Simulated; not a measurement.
## Molecular dynamics of ClH4NSi

Input file:

```yaml
crystal:
  periodic: [false, false, false]
  atoms:
    - { symbol: Si, position_ang: [0.310175, 0.111533, -0.27238] }
    - { symbol: "N", position_ang: [0.92804, -0.06645, 1.514382] }
    - { symbol: H, position_ang: [0.489509, -0.583036, 2.296972] }
    - { symbol: H, position_ang: [1.499583, 0.711103, 1.86685] }
    - { symbol: H, position_ang: [1.71914, -0.39902, 0.422776] }
    - { symbol: Cl, position_ang: [-0.929275, 1.824724, -0.433495] }
    - { symbol: H, position_ang: [-0.659073, -1.052154, -0.232204] }
basis:
  gaussian: { orbitals: def2-SVP }
hamiltonian:
  xc: pbe
md:
  timestep: 0.5
  n_steps: 200
  ensemble: nve
  temperature: 300.0
  initial_velocities: maxwell_boltzmann
  seed: 9479
```

Command:

```bash
$ dft run input.yaml --threads 1 --pin off --max-ram 2048MiB --backend cpu --events-out ev --progress --plain --runs-dir out
```

It starts at the highest image of a converged band. Of that band: Neighbouring images differ by up to 1.3 eV, so the band resolves the path poorly. A vibrational analysis at the climbing image gives one clearly imaginary mode, 1342i cm⁻¹: a first-order saddle point.

Output, in part (one step line in 3, the closing report, with atoms numbered from 0):

```
md step     0: t =     0.00 fs  T =   300.0 K  F+E_penalty+E_count = -21935.91788671 eV  E_kin = 0.193890 eV  conserved = -21935.72399671 eV  (26 SCF iters)
md step     3: t =     1.50 fs  T =   247.3 K  F+E_penalty+E_count = -21935.88309088 eV  E_kin = 0.159832 eV  conserved = -21935.72325874 eV  (29 SCF iters)
md step     6: t =     3.00 fs  T =   202.9 K  F+E_penalty+E_count = -21935.85419276 eV  E_kin = 0.131121 eV  conserved = -21935.72307143 eV  (30 SCF iters)
md step     9: t =     4.50 fs  T =   206.7 K  F+E_penalty+E_count = -21935.85711669 eV  E_kin = 0.133585 eV  conserved = -21935.72353174 eV  (30 SCF iters)
md step    12: t =     6.00 fs  T =   195.3 K  F+E_penalty+E_count = -21935.84920684 eV  E_kin = 0.126203 eV  conserved = -21935.72300359 eV  (29 SCF iters)
md step    15: t =     7.50 fs  T =   255.6 K  F+E_penalty+E_count = -21935.88793577 eV  E_kin = 0.165177 eV  conserved = -21935.72275860 eV  (29 SCF iters)
md step    18: t =     9.00 fs  T =   434.6 K  F+E_penalty+E_count = -21936.00415819 eV  E_kin = 0.280909 eV  conserved = -21935.72324906 eV  (29 SCF iters)
md step    21: t =    10.50 fs  T =   658.2 K  F+E_penalty+E_count = -21936.14847476 eV  E_kin = 0.425392 eV  conserved = -21935.72308301 eV  (30 SCF iters)
md step    24: t =    12.00 fs  T =   975.1 K  F+E_penalty+E_count = -21936.35254100 eV  E_kin = 0.630184 eV  conserved = -21935.72235729 eV  (29 SCF iters)
md step    27: t =    13.50 fs  T =  1508.5 K  F+E_penalty+E_count = -21936.69818048 eV  E_kin = 0.974965 eV  conserved = -21935.72321560 eV  (28 SCF iters)
md step    30: t =    15.00 fs  T =  2137.3 K  F+E_penalty+E_count = -21937.10526416 eV  E_kin = 1.381324 eV  conserved = -21935.72393985 eV  (29 SCF iters)
md step    33: t =    16.50 fs  T =  2736.3 K  F+E_penalty+E_count = -21937.49280092 eV  E_kin = 1.768459 eV  conserved = -21935.72434180 eV  (27 SCF iters)
md step    36: t =    18.00 fs  T =  3242.4 K  F+E_penalty+E_count = -21937.82090649 eV  E_kin = 2.095550 eV  conserved = -21935.72535677 eV  (27 SCF iters)
md step    39: t =    19.50 fs  T =  3497.2 K  F+E_penalty+E_count = -21937.98619236 eV  E_kin = 2.260273 eV  conserved = -21935.72591972 eV  (27 SCF iters)
md step    42: t =    21.00 fs  T =  3427.3 K  F+E_penalty+E_count = -21937.94009030 eV  E_kin = 2.215094 eV  conserved = -21935.72499656 eV  (27 SCF iters)
md step    45: t =    22.50 fs  T =  3186.4 K  F+E_penalty+E_count = -21937.78421596 eV  E_kin = 2.059381 eV  conserved = -21935.72483468 eV  (27 SCF iters)
md step    48: t =    24.00 fs  T =  2822.0 K  F+E_penalty+E_count = -21937.54872709 eV  E_kin = 1.823849 eV  conserved = -21935.72487840 eV  (28 SCF iters)
md step    51: t =    25.50 fs  T =  2353.8 K  F+E_penalty+E_count = -21937.24506944 eV  E_kin = 1.521253 eV  conserved = -21935.72381667 eV  (28 SCF iters)
md step    54: t =    27.00 fs  T =  1980.5 K  F+E_penalty+E_count = -21937.00329578 eV  E_kin = 1.279983 eV  conserved = -21935.72331267 eV  (27 SCF iters)
md step    57: t =    28.50 fs  T =  1799.5 K  F+E_penalty+E_count = -21936.88691439 eV  E_kin = 1.162999 eV  conserved = -21935.72391540 eV  (26 SCF iters)
md step    60: t =    30.00 fs  T =  1705.6 K  F+E_penalty+E_count = -21936.82656875 eV  E_kin = 1.102317 eV  conserved = -21935.72425209 eV  (26 SCF iters)
md step    63: t =    31.50 fs  T =  1604.4 K  F+E_penalty+E_count = -21936.76214544 eV  E_kin = 1.036894 eV  conserved = -21935.72525179 eV  (27 SCF iters)
md step    66: t =    33.00 fs  T =  1333.6 K  F+E_penalty+E_count = -21936.58712590 eV  E_kin = 0.861875 eV  conserved = -21935.72525104 eV  (27 SCF iters)
md step    69: t =    34.50 fs  T =  1005.3 K  F+E_penalty+E_count = -21936.37155474 eV  E_kin = 0.649741 eV  conserved = -21935.72181325 eV  (27 SCF iters)
md step    72: t =    36.00 fs  T =  1206.8 K  F+E_penalty+E_count = -21936.50279143 eV  E_kin = 0.779982 eV  conserved = -21935.72280984 eV  (27 SCF iters)
md step    75: t =    37.50 fs  T =  1782.4 K  F+E_penalty+E_count = -21936.87789396 eV  E_kin = 1.151946 eV  conserved = -21935.72594821 eV  (27 SCF iters)
md step    78: t =    39.00 fs  T =  2134.2 K  F+E_penalty+E_count = -21937.10516705 eV  E_kin = 1.379328 eV  conserved = -21935.72583904 eV  (26 SCF iters)
md step    81: t =    40.50 fs  T =  2206.7 K  F+E_penalty+E_count = -21937.15072000 eV  E_kin = 1.426164 eV  conserved = -21935.72455561 eV  (26 SCF iters)
md step    84: t =    42.00 fs  T =  2207.9 K  F+E_penalty+E_count = -21937.15148502 eV  E_kin = 1.426946 eV  conserved = -21935.72453863 eV  (28 SCF iters)
md step    87: t =    43.50 fs  T =  2167.2 K  F+E_penalty+E_count = -21937.12493963 eV  E_kin = 1.400631 eV  conserved = -21935.72430871 eV  (28 SCF iters)
md step    90: t =    45.00 fs  T =  2138.8 K  F+E_penalty+E_count = -21937.10582863 eV  E_kin = 1.382299 eV  conserved = -21935.72352961 eV  (29 SCF iters)
md step    93: t =    46.50 fs  T =  2263.4 K  F+E_penalty+E_count = -21937.18649455 eV  E_kin = 1.462843 eV  conserved = -21935.72365185 eV  (29 SCF iters)
md step    96: t =    48.00 fs  T =  2523.6 K  F+E_penalty+E_count = -21937.35529675 eV  E_kin = 1.630991 eV  conserved = -21935.72430568 eV  (28 SCF iters)
md step    99: t =    49.50 fs  T =  2788.0 K  F+E_penalty+E_count = -21937.52666573 eV  E_kin = 1.801914 eV  conserved = -21935.72475146 eV  (27 SCF iters)
md step   102: t =    51.00 fs  T =  2943.9 K  F+E_penalty+E_count = -21937.62809343 eV  E_kin = 1.902648 eV  conserved = -21935.72544513 eV  (27 SCF iters)
md step   105: t =    52.50 fs  T =  2853.7 K  F+E_penalty+E_count = -21937.57017389 eV  E_kin = 1.844362 eV  conserved = -21935.72581237 eV  (27 SCF iters)
md step   108: t =    54.00 fs  T =  2471.6 K  F+E_penalty+E_count = -21937.32160179 eV  E_kin = 1.597416 eV  conserved = -21935.72418564 eV  (28 SCF iters)
md step   111: t =    55.50 fs  T =  2079.1 K  F+E_penalty+E_count = -21937.06653226 eV  E_kin = 1.343698 eV  conserved = -21935.72283421 eV  (28 SCF iters)
md step   114: t =    57.00 fs  T =  1903.3 K  F+E_penalty+E_count = -21936.95406569 eV  E_kin = 1.230130 eV  conserved = -21935.72393571 eV  (28 SCF iters)
md step   117: t =    58.50 fs  T =  1758.4 K  F+E_penalty+E_count = -21936.86106428 eV  E_kin = 1.136481 eV  conserved = -21935.72458345 eV  (29 SCF iters)
md step   120: t =    60.00 fs  T =  1525.8 K  F+E_penalty+E_count = -21936.70960374 eV  E_kin = 0.986133 eV  conserved = -21935.72347113 eV  (29 SCF iters)
md step   123: t =    61.50 fs  T =  1382.5 K  F+E_penalty+E_count = -21936.61701804 eV  E_kin = 0.893505 eV  conserved = -21935.72351309 eV  (29 SCF iters)
md step   126: t =    63.00 fs  T =  1333.7 K  F+E_penalty+E_count = -21936.58617529 eV  E_kin = 0.861988 eV  conserved = -21935.72418730 eV  (29 SCF iters)
md step   129: t =    64.50 fs  T =  1279.6 K  F+E_penalty+E_count = -21936.55061081 eV  E_kin = 0.827037 eV  conserved = -21935.72357423 eV  (29 SCF iters)
md step   132: t =    66.00 fs  T =  1321.2 K  F+E_penalty+E_count = -21936.57739734 eV  E_kin = 0.853884 eV  conserved = -21935.72351326 eV  (29 SCF iters)
md step   135: t =    67.50 fs  T =  1464.6 K  F+E_penalty+E_count = -21936.67124977 eV  E_kin = 0.946563 eV  conserved = -21935.72468628 eV  (28 SCF iters)
md step   138: t =    69.00 fs  T =  1507.2 K  F+E_penalty+E_count = -21936.69860796 eV  E_kin = 0.974077 eV  conserved = -21935.72453098 eV  (27 SCF iters)
md step   141: t =    70.50 fs  T =  1501.0 K  F+E_penalty+E_count = -21936.69271995 eV  E_kin = 0.970068 eV  conserved = -21935.72265223 eV  (27 SCF iters)
md step   144: t =    72.00 fs  T =  1745.9 K  F+E_penalty+E_count = -21936.85183020 eV  E_kin = 1.128400 eV  conserved = -21935.72343030 eV  (27 SCF iters)
md step   147: t =    73.50 fs  T =  2158.1 K  F+E_penalty+E_count = -21937.11896379 eV  E_kin = 1.394794 eV  conserved = -21935.72416999 eV  (26 SCF iters)
md step   150: t =    75.00 fs  T =  2602.3 K  F+E_penalty+E_count = -21937.40646450 eV  E_kin = 1.681882 eV  conserved = -21935.72458255 eV  (27 SCF iters)
md step   153: t =    76.50 fs  T =  2991.8 K  F+E_penalty+E_count = -21937.65908764 eV  E_kin = 1.933617 eV  conserved = -21935.72547023 eV  (27 SCF iters)
md step   156: t =    78.00 fs  T =  3155.5 K  F+E_penalty+E_count = -21937.76503392 eV  E_kin = 2.039417 eV  conserved = -21935.72561736 eV  (27 SCF iters)
md step   159: t =    79.50 fs  T =  3050.7 K  F+E_penalty+E_count = -21937.69605985 eV  E_kin = 1.971640 eV  conserved = -21935.72441988 eV  (26 SCF iters)
md step   162: t =    81.00 fs  T =  2874.4 K  F+E_penalty+E_count = -21937.58135810 eV  E_kin = 1.857720 eV  conserved = -21935.72363805 eV  (27 SCF iters)
md step   165: t =    82.50 fs  T =  2780.5 K  F+E_penalty+E_count = -21937.52098569 eV  E_kin = 1.797030 eV  conserved = -21935.72395602 eV  (27 SCF iters)
md step   168: t =    84.00 fs  T =  2738.7 K  F+E_penalty+E_count = -21937.49449558 eV  E_kin = 1.770029 eV  conserved = -21935.72446657 eV  (28 SCF iters)
md step   171: t =    85.50 fs  T =  2648.9 K  F+E_penalty+E_count = -21937.43717250 eV  E_kin = 1.711964 eV  conserved = -21935.72520824 eV  (29 SCF iters)
md step   174: t =    87.00 fs  T =  2382.4 K  F+E_penalty+E_count = -21937.26482169 eV  E_kin = 1.539770 eV  conserved = -21935.72505134 eV  (27 SCF iters)
md step   177: t =    88.50 fs  T =  1966.7 K  F+E_penalty+E_count = -21936.99526103 eV  E_kin = 1.271097 eV  conserved = -21935.72416367 eV  (28 SCF iters)
md step   180: t =    90.00 fs  T =  1559.4 K  F+E_penalty+E_count = -21936.73164439 eV  E_kin = 1.007828 eV  conserved = -21935.72381684 eV  (28 SCF iters)
md step   183: t =    91.50 fs  T =  1247.2 K  F+E_penalty+E_count = -21936.52958915 eV  E_kin = 0.806097 eV  conserved = -21935.72349177 eV  (28 SCF iters)
md step   186: t =    93.00 fs  T =  1087.9 K  F+E_penalty+E_count = -21936.42637340 eV  E_kin = 0.703096 eV  conserved = -21935.72327723 eV  (29 SCF iters)
md step   189: t =    94.50 fs  T =  1120.1 K  F+E_penalty+E_count = -21936.44739260 eV  E_kin = 0.723953 eV  conserved = -21935.72344004 eV  (29 SCF iters)
md step   192: t =    96.00 fs  T =  1317.5 K  F+E_penalty+E_count = -21936.57547590 eV  E_kin = 0.851533 eV  conserved = -21935.72394335 eV  (29 SCF iters)
md step   195: t =    97.50 fs  T =  1574.5 K  F+E_penalty+E_count = -21936.74212055 eV  E_kin = 1.017572 eV  conserved = -21935.72454821 eV  (29 SCF iters)
md step   198: t =    99.00 fs  T =  1760.0 K  F+E_penalty+E_count = -21936.86197932 eV  E_kin = 1.137463 eV  conserved = -21935.72451620 eV  (29 SCF iters)
md step   200: t =   100.00 fs  T =  1831.3 K  F+E_penalty+E_count = -21936.90753481 eV  E_kin = 1.183549 eV  conserved = -21935.72398553 eV  (27 SCF iters)
Total energy: -21936.90756550 eV, -806.1664836619 hartree
Atom 0 at     0.347344     0.041938    -0.305331 Å, force     1.102175     0.584231     2.374467 eV/Å
Atom 1 at     0.789408     0.204206     1.552783 Å, force     0.854762     0.132148    -4.241690 eV/Å
Atom 2 at     0.009679     0.670322     2.003521 Å, force    -0.352646    -0.299587     0.549621 eV/Å
Atom 3 at     0.952310    -0.791945     1.618382 Å, force    -0.407987    -0.524057     1.603453 eV/Å
Atom 4 at     1.111756     0.526958    -1.555415 Å, force     0.160784    -0.651871     0.708305 eV/Å
Atom 5 at    -0.884603     1.768530    -0.350719 Å, force    -0.791201    -0.490840    -0.240547 eV/Å
Atom 6 at     0.295175    -1.574112    -0.238777 Å, force    -0.565887     1.249976    -0.753608 eV/Å
Dipole moment:    -0.066316    -0.370770     0.006882 e Å
```

The run went to its last step. The conserved energy stayed within 0.38 meV per atom of its start (net change 0.0016 meV per atom), so the integration is sound. The kinetic energy rose, since the run started high on the potential surface and went downhill. A run of 0.1 ps of so small a system gives no equilibrium averages. The orbitals stay closed-shell, which can raise the energy where a bond breaks towards radicals; this wasn't checked here.

Between its relaxed ends the band would form N2–H5 and break Si1–H5. These pairs go: N2–H5 1.39 → 3.14 Å, Si1–H5 1.65 → 1.54 Å. In the last frame they stand as before the step (other bonds may differ from the relaxed reactants and products). It ends as one piece, ClH4NSi. Pairs count as bonded within 1.25 times the sum of covalent radii (0.12 Å more for H–H).

Last frame:

```xyz
7
Properties=species:S:1:pos:R:3
Si 0.347 0.042 -0.305
N 0.789 0.204 1.553
H 0.010 0.670 2.003
H 0.952 -0.792 1.618
H 1.112 0.527 -1.555
Cl -0.885 1.768 -0.351
H 0.295 -1.574 -0.239
```

Time of the run: 5.3 min on 1 thread of Arm Neoverse V1, with other jobs on the host, peak memory 0.11 GiB.
